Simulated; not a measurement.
Cubic perovskite KNbO3 (cubic high-temperature phase) was calculated with r²SCAN (PAW).

Run with plane-wave cutoff 600 eV, 6×6×6 k mesh, no spin polarisation, scalar-relativistic PAW data made under PBE.

Cell (relaxed at this level):

KNbO3 is taken in the cubic space group Pm-3m (No. 221), the cubic perovskite structure, Pearson symbol cP5. Cell: a = b = c = 3.996 Å, α = β = γ = 90.00°. K on 1a is surrounded by 12 O at 2.826 Å (cuboctahedral). Nb on 1b is surrounded by 6 O at 1.998 Å (octahedral). O on 3c sees 2 Nb at 1.998 Å and 4 K at 2.826 Å (octahedral). (Neighbours: up to the widest gap in distance over summed covalent radii, below 1.35, at either atom; cation-cation and far metal-metal contacts left out.)

What does this level give for the elastic constant C11, Voigt–Reuss–Hill bulk modulus, polycrystal shear modulus (Hill average), elastic constant C12 and elastic constant C44?


- elastic constant C11: 424 GPa
- Voigt–Reuss–Hill bulk modulus: 195 GPa
- polycrystal shear modulus (Hill average): 125 GPa
- elastic constant C12: 80.8 GPa
- elastic constant C44: 101 GPa

Note: the relaxation could not lower the start's symmetry, so the cell can be a saddle point above a distorted one.

Elastic constants are with the ions relaxed.

Static lattice: no zero-point or thermal effects.

It cost about 80 core-seconds (a rough figure) of CPU time.

The program is a quantum-chemistry and plane-wave code.
